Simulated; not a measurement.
The C1–C2 bond of C2H6 (SMILES CC) is stretched (multiplicity 1, the rest rigid).
Geometry at rest (charge 0, multiplicity 1):
```xyz
8

C     -0.759     0.081    -0.013
C      0.759    -0.081     0.013
H     -1.219    -0.601    -0.731
H     -1.044     1.097    -0.294
H     -1.197    -0.125     0.965
H      1.044    -1.097     0.294
H      1.219     0.601     0.731
H      1.197     0.125    -0.965
```

Correlated levels freeze the cores.

The values were computed with an electronic-structure code (Gaussian orbitals).

Energies above the point at 1.526 Å (the B3LYP-D3(BJ) bond length), FIC-MRCISD+Q on CASSCF(2,2)/cc-pVTZ (kcal/mol): 10.38 at 1.374 Å; 5.85 at 1.679 Å; 112.23 at 4.884 Å.

Q: Take the last value as the depth D of a Morse curve D(1 − e^(−a(R − R₀)))², fit a and R₀ to the two near points, and test it at 2.060 and 2.671 Å.

A: 
With D = 112.2, both near points (counted from the curve's value at 1.526 Å) are met by a = 1.72 Å⁻¹ and R₀ = 1.528 Å, so k = 2Da² = 662 kcal/(mol Å²). The curve then gives 40.3 and 82.9 kcal/mol; the level itself gives 41.7 and 89.1, so Morse is off by -1.4 and -6.2.

The program is a first-principles code.
